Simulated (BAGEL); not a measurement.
# C5H9N (tert-butyl isocyanide) at HF/6-31G(d) (density fitting with cc-pvqz-jkfit, spherical functions)

Aim: the energy change on altering one bond length of C5H9N (tert-butyl isocyanide) at HF/6-31G* (density fitting with cc-pvqz-jkfit, spherical functions), from 2 runs. 

Program for the calculation: BAGEL 1.2.2.

4 further runs of the same task are left out: 1 that didn't finish, 3 set aside as unsound or not needed. Runs told in other sessions of the task aren't counted.

## (1) The molecule

C5H9N: 15 atoms, total charge 0, spin state singlet. As SMILES, `[C-]#[N+]C(C)(C)C`. The coordinates come from a PBE0-D4/def2-TZVP relaxation.

Bond lengths: C1–N2 1.165 Å, N2–C3 1.432 Å, C3–C4 1.526 Å, C3–C5 1.526 Å, C3–C6 1.526 Å, C4–H7 1.091 Å, C4–H8 1.092 Å, C4–H9 1.091 Å, C5–H10 1.091 Å, C5–H11 1.092 Å, C5–H12 1.091 Å, C6–H13 1.091 Å, C6–H14 1.092 Å, C6–H15 1.091 Å. Some angles: C1–N2–C3 180.0°, N2–C3–C4 108.2°, N2–C3–C5 108.2°, N2–C3–C6 108.2°, C4–C3–C5 110.7°, C4–C3–C6 110.7°, C5–C3–C6 110.7°, C3–C4–H7 110.7°, C3–C4–H8 109.6°, C3–C4–H9 110.7°.

## (2) A single-point energy at HF/6-31G(d) (density fitting with cc-pvqz-jkfit, spherical functions)

File input.json:

```json
{ "bagel": [

{
  "title": "molecule",
  "basis": "6-31gs.json",
  "df_basis": "cc-pvqz-jkfit",
  "angstrom": true,
  "geometry": [
    { "atom": "C", "xyz": [       2.168250,      -0.396780,       1.696930 ] },
    { "atom": "N", "xyz": [       1.260240,      -0.230620,       0.986470 ] },
    { "atom": "C", "xyz": [       0.144430,      -0.026440,       0.113090 ] },
    { "atom": "C", "xyz": [      -0.963780,      -0.991310,       0.523750 ] },
    { "atom": "C", "xyz": [       0.601610,      -0.304940,      -1.315610 ] },
    { "atom": "C", "xyz": [      -0.316540,       1.420450,       0.260660 ] },
    { "atom": "H", "xyz": [      -0.624320,      -2.025000,       0.442220 ] },
    { "atom": "H", "xyz": [      -1.828250,      -0.855120,      -0.128930 ] },
    { "atom": "H", "xyz": [      -1.272080,      -0.807830,       1.554130 ] },
    { "atom": "H", "xyz": [       0.954940,      -1.332530,      -1.413640 ] },
    { "atom": "H", "xyz": [      -0.233440,      -0.155720,      -2.002830 ] },
    { "atom": "H", "xyz": [       1.411610,       0.368780,      -1.599140 ] },
    { "atom": "H", "xyz": [      -0.619270,       1.625410,       1.288640 ] },
    { "atom": "H", "xyz": [      -1.168700,       1.602060,      -0.397140 ] },
    { "atom": "H", "xyz": [       0.485310,       2.109590,      -0.008610 ] }
  ]
},

{ "title": "hf" },

{ "title": "print", "file": "orbitals.molden", "orbitals": true }

]}
```

The basis set 6-31G* is read from a file made from the Basis Set Exchange's data (not shown).

Run with:

```bash
$ BAGEL_NUM_THREADS=1 BAGEL input.json > input.out
```

Output:

```text
* using 1 threads per process

  ===============================================================
  ===============================================================

  *** Geometry ***

  { "atom" : "C", "xyz" : [      4.097399,     -0.749806,      3.206733 ] },
  { "atom" : "N", "xyz" : [      2.381508,     -0.435809,      1.864158 ] },
  { "atom" : "C", "xyz" : [      0.272933,     -0.049964,      0.213709 ] },
  { "atom" : "C", "xyz" : [     -1.821280,     -1.873304,      0.989744 ] },
  { "atom" : "C", "xyz" : [      1.136878,     -0.576253,     -2.486143 ] },
  { "atom" : "C", "xyz" : [     -0.598174,      2.684261,      0.492576 ] },
  { "atom" : "H", "xyz" : [     -1.179794,     -3.826695,      0.835675 ] },
  { "atom" : "H", "xyz" : [     -3.454892,     -1.615943,     -0.243642 ] },
  { "atom" : "H", "xyz" : [     -2.403883,     -1.526577,      2.936880 ] },
  { "atom" : "H", "xyz" : [      1.804575,     -2.518117,     -2.671392 ] },
  { "atom" : "H", "xyz" : [     -0.441138,     -0.294268,     -3.784800 ] },
  { "atom" : "H", "xyz" : [      2.667556,      0.696893,     -3.021937 ] },
  { "atom" : "H", "xyz" : [     -1.170251,      3.071580,      2.435177 ] },
  { "atom" : "H", "xyz" : [     -2.208523,      3.027455,     -0.750486 ] },
  { "atom" : "H", "xyz" : [      0.917103,      3.986547,     -0.016271 ] },

  Number of auxiliary basis functions:     1095

  Since a DF basis is specified, we compute 2- and 3-index integrals:
    o Being stored without compression. Storage requirement is 0.091 GB

  Number of basis functions:      102
  Number of electrons      :       46

    * METHOD: MOLECULE                             1.72

  *** RHF ***

  === Nuclear Repulsion ===
   231.9093157309

      * DIIS with orbital gradients will be used.

  === RHF iteration (6-31gs.json) ===
      0       -248.82136799          0.01415249           0.30
      1       -248.96287473          0.00776287           0.29
      2       -248.99935067          0.00277463           0.29
      3       -249.00432618          0.00056762           0.28
      4       -249.00460534          0.00009008           0.29
      5       -249.00461452          0.00002550           0.29
      6       -249.00461525          0.00000898           0.28
      7       -249.00461535          0.00000188           0.28
      8       -249.00461536          0.00000088           0.28
      9       -249.00461536          0.00000027           0.28
     10       -249.00461536          0.00000010           0.28
     11       -249.00461536          0.00000002           0.28
     12       -249.00461536          0.00000000           0.28
    * SCF iteration converged.

    * Permanent dipole moment:
           (    1.082212,    -0.198040,     0.847007) a.u.

    * METHOD: HF                                   4.30

    * METHOD: PRINT                                0.03

  ===============================================================
```

It took 6.3 s on 1 thread of Arm Neoverse V1, shared host; peak memory 0.3 GiB.

## (3) The distorted shape at the same level

File hf.json:

```json
{ "bagel" : [

{
  "title" : "molecule",
  "basis" : "6-31gs.json",
  "df_basis" : "cc-pvqz-jkfit",
  "angstrom" : "true",
  "geometry" : [
    { "atom" : "C", "xyz" : [    2.894653,   -0.529707,    2.265294 ] },
    { "atom" : "N", "xyz" : [    1.260240,   -0.230620,    0.986470 ] },
    { "atom" : "C", "xyz" : [    0.144430,   -0.026440,    0.113090 ] },
    { "atom" : "C", "xyz" : [   -0.963780,   -0.991310,    0.523750 ] },
    { "atom" : "C", "xyz" : [    0.601610,   -0.304940,   -1.315610 ] },
    { "atom" : "C", "xyz" : [   -0.316540,    1.420450,    0.260660 ] },
    { "atom" : "H", "xyz" : [   -0.624320,   -2.025000,    0.442220 ] },
    { "atom" : "H", "xyz" : [   -1.828250,   -0.855120,   -0.128930 ] },
    { "atom" : "H", "xyz" : [   -1.272080,   -0.807830,    1.554130 ] },
    { "atom" : "H", "xyz" : [    0.954940,   -1.332530,   -1.413640 ] },
    { "atom" : "H", "xyz" : [   -0.233440,   -0.155720,   -2.002830 ] },
    { "atom" : "H", "xyz" : [    1.411610,    0.368780,   -1.599140 ] },
    { "atom" : "H", "xyz" : [   -0.619270,    1.625410,    1.288640 ] },
    { "atom" : "H", "xyz" : [   -1.168700,    1.602060,   -0.397140 ] },
    { "atom" : "H", "xyz" : [    0.485310,    2.109590,   -0.008610 ] }
  ]
},
{
  "title" : "hf"
},
{
  "title" : "print",
  "file" : "orbitals.molden",
  "orbitals" : "true"
}

]}
```

The basis set 6-31G* is read from a file made from the Basis Set Exchange's data (not shown).

Run with:

```bash
$ BAGEL_NUM_THREADS=1 BAGEL hf.json > hf.out
```

Output:

```text
* using 1 threads per process

  ===============================================================
  ===============================================================

  *** Geometry ***

  { "atom" : "C", "xyz" : [      5.470101,     -1.001001,      4.280785 ] },
  { "atom" : "N", "xyz" : [      2.381508,     -0.435809,      1.864158 ] },
  { "atom" : "C", "xyz" : [      0.272933,     -0.049964,      0.213709 ] },
  { "atom" : "C", "xyz" : [     -1.821280,     -1.873304,      0.989744 ] },
  { "atom" : "C", "xyz" : [      1.136878,     -0.576253,     -2.486143 ] },
  { "atom" : "C", "xyz" : [     -0.598174,      2.684261,      0.492576 ] },
[... 7 lines of this table left out ...]
  { "atom" : "H", "xyz" : [     -2.208523,      3.027455,     -0.750486 ] },
  { "atom" : "H", "xyz" : [      0.917103,      3.986547,     -0.016271 ] },

  Number of auxiliary basis functions:     1095

  Since a DF basis is specified, we compute 2- and 3-index integrals:
    o Being stored without compression. Storage requirement is 0.091 GB

  Number of basis functions:      102
  Number of electrons      :       46

    * METHOD: MOLECULE                             1.79

  *** RHF ***

  === Nuclear Repulsion ===
   216.7310190491

      * DIIS with orbital gradients will be used.

  === RHF iteration (6-31gs.json) ===
      0       -247.69512377          0.02546592           0.30
      1       -243.00876501          0.06385140           0.29
      2       -248.49892024          0.00490540           0.29
      3       -248.52874882          0.00277761           0.29
      4       -248.52391099          0.00462715           0.30
      5       -248.52365772          0.00469630           0.29
[... 22 lines of this table left out ...]
     28       -248.54080934          0.00000001           0.30
     29       -248.54080934          0.00000000           0.30
    * SCF iteration converged.

    * Permanent dipole moment:
           (    0.204508,    -0.037425,     0.160291) a.u.

    * METHOD: HF                                   9.53

    * METHOD: PRINT                                0.03

  ===============================================================
```

Wall time 12 s (1 thread of Arm Neoverse V1, shared host); peak memory 0.3 GiB.

## (4) What came out

At HF/6-31G* (density fitting with cc-pvqz-jkfit, spherical functions):

| quantity | value |
| --- | --- |
| first shape: total energy | -249.00462 Eh |
| first shape: dipole moment | 3.53 D |
| first shape: HOMO energy | -12.20 eV |
| first shape: LUMO energy | 5.66 eV |
| first shape: HOMO–LUMO gap | 17.86 eV |
| distorted shape: total energy | -248.54081 Eh |
| distorted shape: dipole moment | 0.67 D |
| distorted shape: HOMO energy | -8.05 eV |
| distorted shape: LUMO energy | -0.16 eV |
| distorted shape: HOMO–LUMO gap | 7.90 eV |
| energy change with the C1–N2 bond stretched from 1.165 to 2.097 Å | 12.621 eV |

With the C1–N2 bond stretched from 1.165 to 2.097 Å the energy rises by 12.62 eV (291 kcal/mol). The first shape isn't relaxed at this level, so the change isn't measured from a minimum. A restricted reference can't describe the breaking bond well at this length.
